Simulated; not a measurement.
## C$_{5}$H$_{8}$, singlet: reading a ladder of total energies

Geometry: MP2(full)/6-31G*, from the G2/97 set.

```xyz
13

C     0.0000    0.0000    0.0000
C     0.0000    0.7620    1.2658
C     0.0000   -0.7620    1.2658
C     0.7620    0.0000   -1.2658
C    -0.7620    0.0000   -1.2658
H    -0.9140    1.2651    1.5681
H     0.9140    1.2651    1.5681
H    -0.9140   -1.2651    1.5681
H     0.9140   -1.2651    1.5681
H     1.2651   -0.9140   -1.5681
H     1.2651    0.9140   -1.5681
H    -1.2651   -0.9140   -1.5681
H    -1.2651    0.9140   -1.5681
```

Basis cc-pVDZ. Only valence electrons are correlated (noble-gas cores frozen), which leaves 28 electrons in 105 orbitals. Prefix R: restricted or restricted open-shell reference.

Full CI isn't at hand for all of this; RCCSDT(Q) serves as the reference, and is uncertain by about the last step of the cluster series.

Runs differ by some tens of microhartree through their thresholds, so steps under 0.03 kcal/mol mean nothing.

```
    level  total energy (hartree)
      RHF             -193.930723
     RMP2             -194.620843
    RCCSD             -194.672998
 RCCSD(T)             -194.698037
   RCCSDT             -194.698700
RCCSDT(Q)             -194.700344
```

Problem. What is the correlation energy at RCCSDT(Q), and what share of it do RMP2 and RCCSDT recover?

Solution. E(corr) = -194.700344 − (-193.930723) = -0.769621 hartree = -20.942 eV. RMP2: -0.690120 / -0.769621 = 89.67 %. RCCSDT: -0.767977 / -0.769621 = 99.79 %.

Problem. By how many kcal/mol does RCCSD(T) miss RCCSDT(Q) (1 hartree = 627.509 kcal/mol), and which steps make up the rest?

Solution. -194.698037 − (-194.700344) = 0.002307 hartree = 1.45 kcal/mol. Steps: RCCSDT − RCCSD(T) = -0.42, RCCSDT(Q) − RCCSDT = -1.03 kcal/mol. Differences between like states or geometries often cancel part of this.

Timing: 16 timed runs behind this (inputs of 13 atoms) took 1.4 s to 2.2 min of wall time each (median 3 s), on 1 to 5 threads of AMD EPYC 7R13, plus one NVIDIA H100 GPU for 5 of the runs. Among them: CCSD(T)/cc-pVDZ, 1.8 s on one NVIDIA H100 GPU, with 5 threads; CCSDT(Q)/cc-pVDZ, 58 s on one NVIDIA H100 GPU, with 5 threads. Launch command of the longest: `dft run in.yaml --threads 1 --pin off --events-out ev --progress --plain --max-ram 3956MiB --backend cpu`. The times give a sense of scale, and aren't a controlled comparison. The hosts were shared with other jobs. The program was a development build.
